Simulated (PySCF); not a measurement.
# BH2F (SMILES BF) at FCI/STO-3G

What is the vertical singlet–triplet gap of BH2F at FCI/STO-3G? Input form: a Python script.

Program for the calculation: PySCF 2.14.0.

7 further runs of the same task are left out: 7 set aside as unsound or not needed.

### Step 1. The system as given

BH2F has 4 atoms, charge 0, and is taken as a singlet. As SMILES, `BF`. The shape is that of a PBE0-D4/def2-TZVP optimisation.

Bond lengths: B1–F2 1.317 Å, B1–H3 1.197 Å, B1–H4 1.198 Å. Angles: F2–B1–H3 117.8°, F2–B1–H4 117.8°, H3–B1–H4 124.4°.

### Step 2. A single-point energy at FCI/STO-3G

Contents of job.py:

```python
# BF
from pyscf import gto, mcscf
from pyscf import fci

molecule = gto.M(
    atom='''
B       -0.027300      -0.004000      -0.030800
F        1.061200      -0.296700       0.649900
H       -1.012500      -0.649100       0.186200
H        0.034200       0.889600      -0.825600
''',
    charge=0,
    max_memory=1860,
    verbose=4,
    basis='sto-3g',
)

calc0 = molecule.RHF()
calc0.conv_tol = 1e-10
calc0.kernel()
if not calc0.converged:
    calc0 = calc0.newton().run(calc0.mo_coeff, calc0.mo_occ)

cas = mcscf.CASCI(calc0, calc0.mo_coeff.shape[-1] - 2, (molecule.nelec[0] - 2, molecule.nelec[1] - 2))  # full CI above the frozen core
cas.fcisolver = fci.direct_spin0.FCI(molecule)  # even spin states alone
cas.kernel()
print('<S^2> = %.4f' % cas.fcisolver.spin_square(cas.ci, cas.ncas, cas.nelecas)[0])
etot = cas.e_tot
print(f'total energy: {etot:.8f} hartree')
```

Started as:

```console
$ OMP_NUM_THREADS=1 python job.py
```

The log of the run:

```text
PySCF version 2.14.0

[INPUT] num. atoms = 4
[INPUT] num. electrons = 16
[INPUT] charge = 0
[INPUT] spin (= nelec alpha-beta = 2S) = 0
[INPUT] symmetry False subgroup None
[INPUT] Mole.unit = angstrom
[INPUT] Symbol           X                Y                Z      unit          X                Y                Z       unit  Magmom
[INPUT]  1 B     -0.027300000000  -0.004000000000  -0.030800000000 AA   -0.051589523201  -0.007558904498  -0.058203564637 Bohr   0.0
[INPUT]  2 F      1.061200000000  -0.296700000000   0.649900000000 AA    2.005377363388  -0.560681741158   1.228133008355 Bohr   0.0
[INPUT]  3 H     -1.012500000000  -0.649100000000   0.186200000000 AA   -1.913347701122  -1.226621227455   0.351867004394 Bohr   0.0
[INPUT]  4 H      0.034200000000   0.889600000000  -0.825600000000 AA    0.064628633460   1.681100360413  -1.560157888441 Bohr   0.0

nuclear repulsion = 27.1757584810139
number of shells = 8
number of NR pGTOs = 36
number of NR cGTOs = 12
basis = sto-3g
ecp = {}

******** <class 'pyscf.scf.hf.RHF'> ********
method = RHF
initial guess = minao
damping factor = 0
level_shift factor = 0
DIIS = <class 'pyscf.scf.diis.CDIIS'>
diis_start_cycle = 1
diis_space = 8
diis_damp = 0
SCF conv_tol = 1e-10
SCF conv_tol_grad = None
SCF max_cycles = 50
direct_scf = True
direct_scf_tol = 1e-13
Set gradient conv threshold to 1e-05
Initial guess from minao.
init E= -123.464963964484
  HOMO = -0.314838395532277  LUMO = 0.16838546498957  gap/eV = 13.14919
cycle= 1 E= -123.540997463859  delta_E= -0.076  |g|= 0.373  |ddm|= 2.03
  HOMO = -0.345197543493678  LUMO = 0.240994215239592  gap/eV = 15.95109
cycle= 2 E= -123.597303070952  delta_E= -0.0563  |g|= 0.111  |ddm|= 0.647
  HOMO = -0.40057421563515  LUMO = 0.273480733519277  gap/eV = 18.34197
cycle= 3 E= -123.601292795552  delta_E= -0.00399  |g|= 0.0201  |ddm|= 0.149
  HOMO = -0.40178078856784  LUMO = 0.27603291422766  gap/eV = 18.44425
cycle= 4 E= -123.601508257249  delta_E= -0.000215  |g|= 0.00148  |ddm|= 0.0446
  HOMO = -0.401876146568648  LUMO = 0.275440812778872  gap/eV = 18.43073
cycle= 5 E= -123.601509729431  delta_E= -1.47e-06  |g|= 0.000541  |ddm|= 0.00314
  HOMO = -0.40190249675702  LUMO = 0.27552234890628  gap/eV = 18.43367
cycle= 6 E= -123.601509932238  delta_E= -2.03e-07  |g|= 0.000102  |ddm|= 0.00132
  HOMO = -0.401878305280852  LUMO = 0.275508203340211  gap/eV = 18.43263
cycle= 7 E= -123.601509943269  delta_E= -1.1e-08  |g|= 1.13e-05  |ddm|= 0.000332
  HOMO = -0.401876577078206  LUMO = 0.275503427753832  gap/eV = 18.43245
cycle= 8 E= -123.601509943377  delta_E= -1.09e-10  |g|= 1.01e-06  |ddm|= 3.25e-05
  HOMO = -0.401876230157899  LUMO = 0.275503559184209  gap/eV = 18.43244
cycle= 9 E= -123.601509943378  delta_E= -6.54e-13  |g|= 6.77e-08  |ddm|= 2.35e-06
  HOMO = -0.401876227360796  LUMO = 0.275503515146339  gap/eV = 18.43244
Extra cycle  E= -123.601509943378  delta_E= 5.68e-14  |g|= 3.14e-08  |ddm|= 1.2e-07
converged SCF energy = -123.601509943378

******** <class 'pyscf.mcscf.casci.CASCI'> ********
CAS (6e+6e, 10o), ncore = 2, nvir = 0
natorb = False
canonicalization = True
sorting_mo_energy = False
******** <class 'pyscf.fci.direct_spin0.FCISolver'> ********
max. cycles = 100
conv_tol = 1e-10
davidson only = False
linear dependence = 1e-14
level shift = 0.001
max iter space = 12
nroots = 1
pspace_size = 400
spin = None
Density matrix diagonal elements [1.99616341 1.98294044 1.99125202 1.9754114  1.96061973 1.98254606
 0.04275004 0.0255026  0.0227719  0.02004238]
CASCI converged
CASCI E = -123.685580218772  E(CI) = -42.0903581027556  S^2 = 0.0000000
<S^2> = 0.0000
total energy: -123.68558022 hartree
```

Run time: 1.2 s. Hardware: 1 thread of Arm Neoverse V1, shared host; peak memory 0.12 GiB.

### Step 3. The triplet at the same level

Contents of calc.py:

```python
from pyscf import gto, mcscf

mol = gto.M(
    atom='B -0.027300 -0.004000 -0.030800; F 1.061200 -0.296700 0.649900; H -1.012500 -0.649100 0.186200; H 0.034200 0.889600 -0.825600',
    verbose=3,
    max_memory=1860,
    spin=2,
    basis='sto-3g',
)

mf = mol.ROHF()
mf.conv_tol = 1e-10
mf.kernel()
if not mf.converged:
    mf = mf.newton().run(mf.mo_coeff, mf.mo_occ)

cas = mcscf.CASCI(mf, mf.mo_coeff.shape[-1] - 2, (mol.nelec[0] - 2, mol.nelec[1] - 2))  # full CI above the frozen core
cas.fix_spin_(ss=2.0)
cas.kernel()
e_tot = cas.e_tot
print('E(%s) = %.9f' % ('FCI', e_tot))
```

Started as:

```console
$ OMP_NUM_THREADS=1 python calc.py
```

The log of the run:

```text
converged SCF energy = -123.365701283001
CASCI E = -123.443654472589  E(CI) = -41.8482157928342  S^2 = 2.0000000
E(FCI) = -123.443654473
```

It took 1.2 s on 1 thread of Arm Neoverse V1, shared host; peak memory 0.12 GiB.

### Step 4. What came out

Level: FCI/STO-3G, 2 core orbitals frozen.

| quantity | value |
| --- | --- |
| singlet: total energy | -123.68558 Eh |
| singlet: dipole moment (Hartree–Fock density) | 0.20 D |
| singlet: HOMO energy (Hartree–Fock orbitals) | -10.94 eV |
| singlet: LUMO energy (Hartree–Fock orbitals) | 7.50 eV |
| singlet: HOMO–LUMO gap (Hartree–Fock orbitals) | 18.43 eV |
| singlet: correlation energy (2 core orbitals frozen) | -84.1 mEh |
| triplet: total energy | -123.44365 Eh |
| triplet: dipole moment (Hartree–Fock density) | 2.17 D |
| triplet: correlation energy (2 core orbitals frozen) | -78.0 mEh |
| vertical energy of the triplet above the singlet | 6.583 eV |

**Reading.** At this shape the triplet lies 6.58 eV (635 kJ/mol) above the singlet. In a minimal basis such a difference can be off by several eV, whatever the method. Mulliken charges (triplet) of the mean-field density run from -0.10 on B1 to +0.17 on F2; they depend strongly on the basis.
